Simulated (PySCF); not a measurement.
Gas-phase reaction: C₂HF₃ + C₄H₆ (butadiene) + 4 H₂ ⇌ 3 C₂H₅F

Method: PySCF energies (xtb for GFN2) plus ideal-gas RRHO corrections (1 bar). † marks an energy on the PBE0/def2-TZVP geometry and frequencies; other levels use their own. CCSD(T) freezes the core. All species are closed-shell singlets. CCSD(T) isn't extrapolated to the basis-set limit; its ΔH°(298 K) is -440.9 kJ in def2-SVP and -434.3 kJ in def2-TZVPP. The harmonic model lacks anharmonicity and excited electronic states, which grow with temperature; levels with a mode under 35 cm⁻¹ are left out. Internal rotation in C₄H₆ (butadiene), C₂H₅F is treated as a harmonic vibration of one conformer, which makes the entropy rough.

ΔH° and ΔS° at 298 K: CCSD(T)/def2-SVP† -441 kJ, -299 J/K; CCSD(T)/def2-TZVPP† -434 kJ, -299 J/K; GFN2-xTB -550 kJ, -303 J/K.

Task: With the heat capacities included, give log10 K (1 bar) at 500, 800, 1200, 1400, 2500 K from CCSD(T)/def2-SVP†, CCSD(T)/def2-TZVPP†, GFN2-xTB.

Result: 
```
T (K)  CCSD(T)/def2-SVP†  CCSD(T)/def2-TZVPP†  GFN2-xTB
-----  -----------------  -------------------  --------
500                 30.0                 29.3      41.2
800                 11.8                 11.4      18.7
1200                 1.5                  1.2       6.0
1400                -1.4                 -1.7       2.4
2500                -9.1                 -9.2      -7.1
```
